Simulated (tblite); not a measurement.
**C3H2N (SMILES C=[C]C#N) at IPEA1-xTB (GBSA water)**

Aim: the adiabatic ionisation energy of C3H2N at IPEA1-xTB (GBSA water), from 2 runs. The job is set up through an ASE script.

Program for the calculation: tblite 0.8.0.

**1. The system as given**

C3H2N: 6 atoms, total charge 0, spin state doublet. As SMILES, `C=[C]C#N`. Geometry: embedded from SMILES. The run starts from this shape.

Bond lengths: C1–C2 1.327 Å, C2–C3 1.438 Å, C3–N4 1.157 Å, C1–H5 1.084 Å, C1–H6 1.081 Å. Angles: C1–C2–C3 121.1°, C2–C3–N4 180.0°, C2–C1–H5 121.2°, C2–C1–H6 119.6°, H5–C1–H6 119.2°.

**2. A structure relaxation at IPEA1-xTB (GBSA water)**

The input, run.py:

```python
# IPEA1-xTB geometry optimisation with ASE
import json
import numpy as np
from ase import Atoms
from rdkit import Chem
from rdkit.Chem import AllChem
from tblite.ase import TBLite
from ase.units import kcal, mol as mol_
from ase.units import Debye
from ase.optimize import LBFGS

m = Chem.AddHs(Chem.MolFromSmiles('C=[C]C#N'))
AllChem.EmbedMolecule(m, randomSeed=6252)
AllChem.UFFOptimizeMolecule(m, maxIters=500)
atoms = Atoms([a.GetSymbol() for a in m.GetAtoms()], positions=m.GetConformer().GetPositions())
start = atoms.get_positions()

atoms.calc = TBLite(
    method="IPEA1-xTB",
    charge=0,
    multiplicity=2,
    solvation=("gbsa", "water"),
    verbosity=0,
)
opt = LBFGS(atoms, trajectory="opt.traj", logfile="-")
done = opt.run(fmax=0.02, steps=500)
print("converged:", done, "after", opt.nsteps, "steps")
print(f"E: {atoms.get_potential_energy() / (kcal / mol_):.6f} kcal/mol")
print(f"Dipole: {np.linalg.norm(atoms.get_dipole_moment()) / Debye:.4f} D")
for a, q in zip(atoms, atoms.get_charges()):
    print(f"{a.symbol}{a.index + 1} {q:+.4f}")
print("Final positions (angstrom):")
for a in atoms:
    print(f"{a.symbol:<2} {a.x:12.6f} {a.y:12.6f} {a.z:12.6f}")
print(f"largest displacement {np.linalg.norm(atoms.positions - start, axis=1).max():.4f} angstrom")
json.dump(dict(energy=atoms.get_potential_energy(), forces=atoms.get_forces().tolist(), dipole=atoms.get_dipole_moment().tolist(), charges=atoms.get_charges().tolist(),
               symbols=atoms.get_chemical_symbols(), start=start.tolist(), final=atoms.positions.tolist(), success=bool(done)), open("results.json", "w"))
```

Command:

```
$ python run.py
```

Standard output:

```text
Step     Time          Energy          fmax
LBFGS:    0 hh:mm:ss     -324.555812        4.624169
LBFGS:    1 hh:mm:ss     -324.813902        2.791076
LBFGS:    2 hh:mm:ss     -324.711800        8.097696
LBFGS:    3 hh:mm:ss     -324.902563        1.396108
LBFGS:    4 hh:mm:ss     -324.906522        2.000316
LBFGS:    5 hh:mm:ss     -324.937737        0.550817
LBFGS:    6 hh:mm:ss     -324.965957        0.588329
LBFGS:    7 hh:mm:ss     -325.005730        1.197145
LBFGS:    8 hh:mm:ss     -325.046553        1.242761
LBFGS:    9 hh:mm:ss     -325.094116        1.487159
LBFGS:   10 hh:mm:ss     -325.147684        1.808706
LBFGS:   11 hh:mm:ss     -325.204928        1.560415
LBFGS:   12 hh:mm:ss     -325.256916        1.225300
LBFGS:   13 hh:mm:ss     -325.296291        0.968457
LBFGS:   14 hh:mm:ss     -325.281820        2.092034
LBFGS:   15 hh:mm:ss     -325.317620        0.526886
LBFGS:   16 hh:mm:ss     -325.324785        0.400333
LBFGS:   17 hh:mm:ss     -325.337782        0.424175
LBFGS:   18 hh:mm:ss     -325.342357        0.135322
LBFGS:   19 hh:mm:ss     -325.343896        0.079066
LBFGS:   20 hh:mm:ss     -325.344306        0.080219
LBFGS:   21 hh:mm:ss     -325.344693        0.058005
LBFGS:   22 hh:mm:ss     -325.344944        0.035550
LBFGS:   23 hh:mm:ss     -325.345001        0.015351
converged: True after 23 steps
E: -7502.634017 kcal/mol
Dipole: 6.7354 D
C1 -0.0089
C2 +0.0155
C3 +0.0985
N4 -0.3352
H5 +0.1150
H6 +0.1151
Final positions (angstrom):
C     -1.062359     0.006420     0.194224
C      0.206680    -0.000652    -0.038982
C      1.502858    -0.009475    -0.274189
N      2.654002    -0.016111    -0.485553
H     -1.789593     0.465262    -0.469226
H     -1.511588    -0.445444     1.073725
largest displacement 0.7476 angstrom
```

Run time: 0.72 s. Hardware: 1 thread of Arm Neoverse V2, shared host; peak memory 0.14 GiB.

Steps, from the record of the run:

```csv
step,energy from the first frame kept (eV),largest force (eV/Å)
0,0.0000,4.6242
1,-0.2581,2.7911
2,-0.1560,8.0977
3,-0.3468,1.3961
4,-0.3507,2.0003
5,-0.3819,0.5508
6,-0.4101,0.5883
7,-0.4499,1.1971
8,-0.4907,1.2428
9,-0.5383,1.4872
10,-0.5919,1.8087
11,-0.6491,1.5604
12,-0.7011,1.2253
13,-0.7405,0.9685
14,-0.7260,2.0920
15,-0.7618,0.5269
16,-0.7690,0.4003
17,-0.7820,0.4242
18,-0.7865,0.1353
19,-0.7881,0.0791
20,-0.7885,0.0802
21,-0.7889,0.0580
22,-0.7891,0.0356
23,-0.7892,0.0154
```

After the run. Bond lengths: C1–C2 1.290 Å, C2–C3 1.317 Å, C3–N4 1.170 Å, C1–H5 1.086 Å, C1–H6 1.086 Å. Angles: C1–C2–C3 179.9°, C2–C3–N4 179.9°, C2–C1–H5 123.4°, C2–C1–H6 123.4°, H5–C1–H6 113.2°.

**3. The singlet cation at the same level**

The input, job.py:

```python
import json
import numpy as np
from ase import Atoms
from rdkit import Chem
from rdkit.Chem import AllChem
from tblite.ase import TBLite
from ase.units import Debye
from ase.optimize import LBFGS

m = Chem.AddHs(Chem.MolFromSmiles('C=[C]C#N'))
AllChem.EmbedMolecule(m, randomSeed=7723)
AllChem.UFFOptimizeMolecule(m, maxIters=500)
atoms = Atoms([a.GetSymbol() for a in m.GetAtoms()], positions=m.GetConformer().GetPositions())
start = atoms.get_positions()

atoms.calc = TBLite(
    method="IPEA1-xTB",
    charge=1,
    solvation=("gbsa", "water"),
    verbosity=0,
)
opt = LBFGS(atoms, trajectory="opt.traj", logfile="-")
done = opt.run(fmax=0.02, steps=500)
print("converged:", done, "after", opt.nsteps, "steps")
print(f"Energy: {atoms.get_potential_energy():.6f} eV")
print(f"Dipole: {np.linalg.norm(atoms.get_dipole_moment()) / Debye:.4f} D")
print("Charges:", np.round(atoms.get_charges(), 4))
print("Final positions (angstrom):")
for a in atoms:
    print(f"{a.symbol:<2} {a.x:12.6f} {a.y:12.6f} {a.z:12.6f}")
print(f"largest displacement {np.linalg.norm(atoms.positions - start, axis=1).max():.4f} angstrom")
json.dump(dict(energy=atoms.get_potential_energy(), forces=atoms.get_forces().tolist(), dipole=atoms.get_dipole_moment().tolist(), charges=atoms.get_charges().tolist(),
               symbols=atoms.get_chemical_symbols(), start=start.tolist(), final=atoms.positions.tolist(), success=bool(done)), open("results.json", "w"))
```

Command:

```
$ python job.py
```

Standard output:

```text
Step     Time          Energy          fmax
LBFGS:    0 hh:mm:ss     -312.720849        8.391777
LBFGS:    1 hh:mm:ss     -313.458187        7.717271
LBFGS:    2 hh:mm:ss     -313.567508        9.535430
LBFGS:    3 hh:mm:ss     -313.978034        4.045109
LBFGS:    4 hh:mm:ss     -313.706951        8.153130
LBFGS:    5 hh:mm:ss     -314.103541        1.298342
LBFGS:    6 hh:mm:ss     -314.136862        1.094585
LBFGS:    7 hh:mm:ss     -314.177182        1.419358
LBFGS:    8 hh:mm:ss     -314.252684        0.933097
LBFGS:    9 hh:mm:ss     -314.296972        2.016039
LBFGS:   10 hh:mm:ss     -314.331668        1.425183
LBFGS:   11 hh:mm:ss     -314.360554        0.880960
LBFGS:   12 hh:mm:ss     -314.373847        0.391043
LBFGS:   13 hh:mm:ss     -314.386649        0.931430
LBFGS:   14 hh:mm:ss     -314.404383        0.821892
LBFGS:   15 hh:mm:ss     -314.418104        0.598118
LBFGS:   16 hh:mm:ss     -314.435831        0.698241
LBFGS:   17 hh:mm:ss     -314.451665        1.308285
LBFGS:   18 hh:mm:ss     -314.475987        0.997353
LBFGS:   19 hh:mm:ss     -314.504476        0.811771
LBFGS:   20 hh:mm:ss     -314.521843        0.589735
LBFGS:   21 hh:mm:ss     -314.537568        0.923393
LBFGS:   22 hh:mm:ss     -314.548474        0.709552
LBFGS:   23 hh:mm:ss     -314.562913        0.229641
LBFGS:   24 hh:mm:ss     -314.565915        0.200735
LBFGS:   25 hh:mm:ss     -314.566609        0.075424
LBFGS:   26 hh:mm:ss     -314.566818        0.102431
LBFGS:   27 hh:mm:ss     -314.566996        0.088269
LBFGS:   28 hh:mm:ss     -314.567227        0.105902
LBFGS:   29 hh:mm:ss     -314.567389        0.085300
LBFGS:   30 hh:mm:ss     -314.567483        0.045758
LBFGS:   31 hh:mm:ss     -314.567515        0.020986
LBFGS:   32 hh:mm:ss     -314.567520        0.006487
converged: True after 32 steps
Energy: -314.567520 eV
Dipole: 5.6276 D
Charges: [ 0.0946  0.214   0.2125 -0.1108  0.2948  0.2949]
Final positions (angstrom):
C     -0.927868     0.100434    -0.312434
C      0.170045    -0.018782     0.281320
C      1.349607    -0.146651     0.919216
N      2.356913    -0.255247     1.464567
H     -1.569958    -0.728223    -0.610396
H     -1.378739     1.048468    -0.605519
largest displacement 0.7456 angstrom
```

It took 0.76 s on 1 thread of Arm Neoverse V2, shared host; peak memory 0.14 GiB.

Steps, from the record of the run:

```csv
step,energy from the first frame kept (eV),largest force (eV/Å)
0,0.0000,8.3918
2,-0.8467,9.5354
4,-0.9861,8.1531
6,-1.4160,1.0946
8,-1.5318,0.9331
10,-1.6108,1.4252
12,-1.6530,0.3910
14,-1.6835,0.8219
16,-1.7150,0.6982
18,-1.7551,0.9973
20,-1.8010,0.5897
22,-1.8276,0.7096
24,-1.8451,0.2007
26,-1.8460,0.1024
28,-1.8464,0.1059
30,-1.8466,0.0458
32,-1.8467,0.0065
```

After the run. Bond lengths: C1–C2 1.254 Å, C2–C3 1.347 Å, C3–N4 1.151 Å, C1–H5 1.090 Å, C1–H6 1.090 Å. Angles: C1–C2–C3 180.0°, C2–C3–N4 180.0°, C2–C1–H5 125.0°, C2–C1–H6 124.9°, H5–C1–H6 110.1°.

**4. What came out**

Level: IPEA1-xTB (GBSA water).

| quantity | value |
| --- | --- |
| doublet C3H2N: total energy at the end | -11.95621 Eh |
| doublet C3H2N: dipole moment | 6.74 D |
| singlet cation: total energy at the end | -11.56014 Eh |
| adiabatic ionisation energy (to the singlet cation, no zero-point term) | 10.777 eV |

No empirical shift is applied, and without it xTB methods put this difference several eV too high. The adiabatic ionisation energy (to the singlet cation, no zero-point term) is 10.78 eV (1040 kJ/mol). The optimisation (doublet C3H2N) took 23 steps and changed the energy by -0.789 eV. The optimisation (singlet cation) took 32 steps and changed the energy by -1.847 eV.
